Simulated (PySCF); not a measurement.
**Core-level binding energies of `CN(C)C#N`**

Compound: C₃H₆N₂.
Numbering: `[CH3:1][N:2]([CH3:3])[C:4]#[N:5]`

Level of theory: delta-SCF UKS SCAN, pcX-2 on the ionised atom, pcseg-1 elsewhere, spin-free X2C in PySCF 2.14.0. Binding energies are ΔSCF values: E(core-ionised, relaxed orbitals) − E(ground state) at a fixed geometry, referred to the vacuum level.

Problem. What binding energy does each computed site have?

Solution. 
| atom(s) | bonded to | level | binding energy (eV) | above the level's lowest (eV) | count |
| --- | --- | --- | --- | --- | --- |
| C4 | N (triple bond) and N | C 1s | 292.41 | 0.00 | 1 |
| C1/C3 | N and 3 H | C 1s | 292.45 | +0.04 | 2 |
| N5 | C (triple bond) | N 1s | 404.22 | 0.00 | 1 |
| N2 | 3 C | N 1s | 406.76 | +2.54 | 1 |

The 2 C 1s values lie within 0.04 eV of each other; Gaussian lines of 0.5 eV full width would blend them into one maximum.

The listed N 1s values span 2.54 eV, from N5 (bonded to C (triple bond)) to N2 (bonded to 3 C). Summing the Pauling electronegativity differences to the bonded atoms, each weighted by its formal bond order, gives -1.47 for the lowest site and -1.47 for the highest; the sum is the same at every site.

Problem. Which photon wavelength matches the C 1s of C1/C3 threshold?

Solution. λ = hc/E = 12398.42 eV Å / 292.45 eV = 42.395 Å.

Atoms equivalent by their bonding share one computed value, that of the first of them. Geometry: GFN2-xTB; no solvent, vibrations or thermal averaging.

Cost: the PySCF run behind this (11 atoms in its input) needed 20 s of wall time on one thread (processor not recorded).
